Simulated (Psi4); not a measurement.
**O2 (SMILES O=O) at UHF/pcseg-1 (sweep point 2)**

What is the vertical ionisation energy of O2 at UHF/pcseg-1 (sweep point 2)? The job is set up through a Python script.

The calculation is run with Psi4 1.11.

## (1) The molecule

O2: 2 atoms, total charge 0, spin state triplet. As SMILES, `O=O`. Geometry: relaxed at PBE0-D4/def2-TZVP.

Bond lengths: O1–O2 1.193 Å.

## (2) The energy at UHF/pcseg-1 (sweep point 2)

The input, o2.py:

```python
import psi4

psi4.set_memory('1600 MB')
psi4.set_num_threads(1)
psi4.core.set_output_file('psi4.out', False)

geom = psi4.geometry("""
0 3
O      0.509550    -0.164850     0.262450
O     -0.509550     0.164850    -0.262450
symmetry c1
""")

psi4.set_options({
    'basis': 'pcseg-1',
    'reference': 'uhf',
    'puream': True,
    'scf_type': 'pk',
    'maxiter': 100,
})

e_tot, wfn = psi4.energy("scf", molecule=geom, return_wfn=True)
print('E =', round(e_tot, 9))
```

The run is started by

```sh
$ python o2.py
```

psi4.out (excerpt; [...] marks lines left out):

```text
[...]
  Running in c1 symmetry.
[...]
  Nuclear repulsion =   28.392993060744768
[...]
  Multiplicity = 3
[...]
  Nalpha       = 9
  Nbeta        = 7
[...]
    Number of basis functions: 28
[...]
   @UHF iter   1:  -149.53041615368645   -6.69366e-01   9.96313e-03 ADIIS/DIIS
[...]
   @UHF iter   7:  -149.57100998329517   -1.30341e-08   9.35281e-07 DIIS
[...]
   @S^2 Observed:                2.036813285E+00
[...]
    Orbital Energies [Eh]
    ---------------------
    Alpha Occupied:
       1A    -20.734315     2A    -20.733722     3A     -1.742466
       4A     -1.206324     5A     -0.852451     6A     -0.852451
       7A     -0.773670     8A     -0.552790     9A     -0.552790
    Alpha Virtual:
      10A      0.410146    11A      0.926066    12A      0.928487
      13A      0.928487    14A      0.996918    15A      1.030546
      16A      1.030546    17A      1.190121    18A      1.860844
      19A      2.041890    20A      2.041890    21A      2.187569
      22A      2.187569    23A      2.565746    24A      2.565746
      25A      2.978035    26A      3.281194    27A      3.281194
[...]
  @UHF Final Energy:  -149.57100998329517
   => Energetics <=
    Nuclear Repulsion Energy =             28.3929930607447680
    One-Electron Energy =                -262.0729715035332674
    Two-Electron Energy =                  84.1089684594933260
    Total Energy =                       -149.5710099832951698
  UHF NO Occupations:
  HONO-2 :    7  A 1.9928114
  HONO-1 :    8  A 1.0000000
[...]
 Multipole Moments:
 ------------------------------------------------------------------------------------
     Multipole            Electronic (a.u.)      Nuclear  (a.u.)        Total (a.u.)
 ------------------------------------------------------------------------------------
 L = 1.  Multiply by 2.5417464519 to convert [e a0] to [Debye]
 Dipole X            :          0.0000000            0.0000000            0.0000000
 Dipole Y            :          0.0000000            0.0000000            0.0000000
 Dipole Z            :         -0.0000000            0.0000000           -0.0000000
 Magnitude           :                                                    0.0000000
[...]
```

On the terminal:

```text
E = -149.571009983
```

It took 2.8 s on 1 thread of Intel Xeon at 2.70GHz, shared host; peak memory 0.18 GiB.

## (3) The doublet cation at the same level

The input, calc.py:

```python
import psi4

psi4.set_memory('1600 MB')
psi4.set_num_threads(1)
psi4.set_output_file('output.dat', False)

molecule = psi4.geometry("""
1 2
O      0.509550    -0.164850     0.262450
O     -0.509550     0.164850    -0.262450
symmetry c1
""")

psi4.set_options({
    'reference': 'uhf',
    'puream': True,
    'scf_type': 'pk',
    'maxiter': 100,
})

e, wfn = psi4.energy("hf/pcseg-1", return_wfn=True)
print(f'total energy {e:.8f} hartree = {e * 27.211386:.5f} eV')
```

The run is started by

```sh
$ python calc.py
```

output.dat (excerpt; [...] marks lines left out):

```text
[...]
  Running in c1 symmetry.
[...]
  Nuclear repulsion =   28.392993060744768
[...]
  Multiplicity = 2
[...]
  Nalpha       = 8
  Nbeta        = 7
[...]
    Number of basis functions: 28
[...]
   @UHF iter   1:  -148.97260616454366   -1.11556e-01   1.79929e-02 ADIIS/DIIS
[...]
   @UHF iter   8:  -149.07795164658629   -7.01363e-10   1.99912e-07 DIIS
[...]
   @S^2 Observed:                7.644525071E-01
[...]
    Orbital Energies [Eh]
    ---------------------
    Alpha Occupied:
       1A    -21.278540     2A    -21.277535     3A     -2.198835
       4A     -1.613381     5A     -1.323552     6A     -1.230930
       7A     -1.134495     8A     -1.027211
    Alpha Virtual:
       9A     -0.438091    10A      0.006070    11A      0.523648
      12A      0.529394    13A      0.580697    14A      0.617048
      15A      0.652329    16A      0.710249    17A      0.772707
      18A      1.461602    19A      1.589488    20A      1.614473
      21A      1.754101    22A      1.754225    23A      2.146766
      24A      2.147366    25A      2.528367    26A      2.834444
[...]
  @UHF Final Energy:  -149.07795164658629
   => Energetics <=
    Nuclear Repulsion Energy =             28.3929930607447680
    One-Electron Energy =                -254.3545173562190769
    Two-Electron Energy =                  76.8835726488880198
    Total Energy =                       -149.0779516465862855
  UHF NO Occupations:
  HONO-2 :    6  A 1.9989174
  HONO-1 :    7  A 1.9943355
[...]
 Multipole Moments:
 ------------------------------------------------------------------------------------
     Multipole            Electronic (a.u.)      Nuclear  (a.u.)        Total (a.u.)
 ------------------------------------------------------------------------------------
 L = 1.  Multiply by 2.5417464519 to convert [e a0] to [Debye]
 Dipole X            :         -0.0000000            0.0000000           -0.0000000
 Dipole Y            :          0.0000000            0.0000000            0.0000000
 Dipole Z            :         -0.0000000            0.0000000           -0.0000000
 Magnitude           :                                                    0.0000000
[...]
```

The script printed:

```text
total energy -149.07795165 hartree = -4056.61769 eV
```

It took 3 s on 1 thread of Intel Xeon at 2.70GHz, shared host; peak memory 0.18 GiB.

## (4) What came out

At UHF/pcseg-1 (sweep point 2):

| quantity | value |
| --- | --- |
| triplet O2: total energy | -149.57101 Eh |
| triplet O2: dipole moment | 0.00 D |
| triplet O2: HOMO energy (highest over α and β) | -15.04 eV |
| triplet O2: LUMO energy (lowest over α and β) | 2.89 eV |
| triplet O2: ⟨S²⟩ | 2.037 |
| doublet cation: total energy | -149.07795 Eh |
| doublet cation: HOMO energy (highest over α and β) | -27.95 eV |
| doublet cation: LUMO energy (lowest over α and β) | -11.92 eV |
| doublet cation: ⟨S²⟩ | 0.764 |
| vertical ionisation energy (to the doublet cation) | 13.417 eV |

Removing an electron at fixed nuclei costs 13.42 eV (1295 kJ/mol).
